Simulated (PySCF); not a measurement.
An unknown is described by computed data only.

Elements present: C, Cl and H. Monoisotopic mass: 102.0236 u.

* UV, first state: lowest singlet excitation: 7.88 eV (157 nm, f = 0.002 summed over 2 states within 0.01 eV) [TDDFT wB97X-D/def2-SVPD]
* Polarisability: 67.8 au [wB97X-D/def2-SVPD]
* UV, strongest line: among the 8 lowest singlet transitions: S3/S4 at 8.56 eV (145 nm, f = 0.140 summed over these states) [TDDFT wB97X-D/def2-SVPD]
* Dipole: 2.35 D [wB97X-D/def2-SVPD]
* Rotational structure: rotational constants A, B, C: 6.302, 2.185, 2.185 GHz [GFN2-xTB]
* XPS: Cl2p3/2 205.6, C1s 290.8 (×3), C1s 291.2, C1s 292.3, Cl1s 2828.2 eV [ΔSCF SCAN, pcX-2 on the ionised atom, pcseg-1 elsewhere, spin-free X2C, 2p3/2 from a spin–orbit splitting computed afterwards within the 2p shell]

Gas-phase values; electronic properties from PySCF, density fitting. Levels stand in brackets. Isolated species at its GFN2-xTB geometry, gas phase.

Task: Which formula fits the mass and the elements?

Result: C5H7Cl (calculated 102.0236). No other formula that holds each of these elements comes within 0.0003 u with a fitting electron parity and a possible valence count.

Task: Give a SMILES that accounts for the data.

Result: Numbering: `[Cl:1][C@@:2]12[CH2:3][C@@H:4]([CH2:5]1)[CH2:6]2`. Its formula, C5H7Cl, gives 2 degrees of unsaturation: 2 rings and 0 π bonds in the structure found. The core levels belong to: Cl2p3/2 205.6 eV, alkyl chlorine [Cl1]; C1s 290.8 eV, four-membered-ring carbon [C3/C5/C6]; C1s 291.2 eV, sp3 carbon at a ring junction [C4]; C1s 292.3 eV, sp3 C–Cl carbon [C2]; Cl1s 2828.2 eV, alkyl chlorine [Cl1]. The optimised geometry has point group C3v and is a prolate symmetric top. Structure: 1-chlorobicyclo[1.1.1.]pentane (`ClC12CC(C1)C2`). Computed isomers that give other values at the same levels: `ClC1=CCCC1` (rotational constant A: 7.284 GHz; this holds for the one conformer computed); `C=CCC(=C)Cl` (rotational constant A: 4.906 GHz; this holds for the one conformer computed); `C[C@@]12C[C@@H]1[C@@H]2Cl` (rotational constant A: 5.731 GHz; this holds for the one conformer computed). The assignments are read from this structure; whether some other isomer fits the data as well wasn't checked.

Time and hardware: 5 timed runs behind this (inputs of 13 atoms) took 15 to 40 s of wall time each (median 23 s), on one thread of Intel Xeon Platinum 8375C or Intel Xeon Platinum 8488C (where recorded). Among them: TDDFT wB97X-D/def2-SVPD, 23 s. Some hosts were shared with other jobs.
